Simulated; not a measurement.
Molecule: methanedithione, CS2, charge 0, multiplicity 1. 
Geometry from a B3LYP-D3(BJ)/def2-TZVP optimisation:
```
C
S 1 1.5527
S 1 1.5527 2 180.00
```

Basis-set convergence of Hartree-Fock and CCSD correlation energies (hartree) with the program. Valence correlation only, unless marked. Spin-orbit coupling is left out. Non-relativistic.

```tsv
basis	functions	E(HF)	E(corr, CCSD)
aug-cc-pV(D+d)Z	87	-832.94039	-0.42770
aug-cc-pV(T+d)Z	156	(withheld)	(withheld)
```

**Question.** What belongs in the gaps?

**Answer.** 
- aug-cc-pV(T+d)Z, E(HF): -832.97237
- aug-cc-pV(T+d)Z, E(corr, CCSD): -0.51434
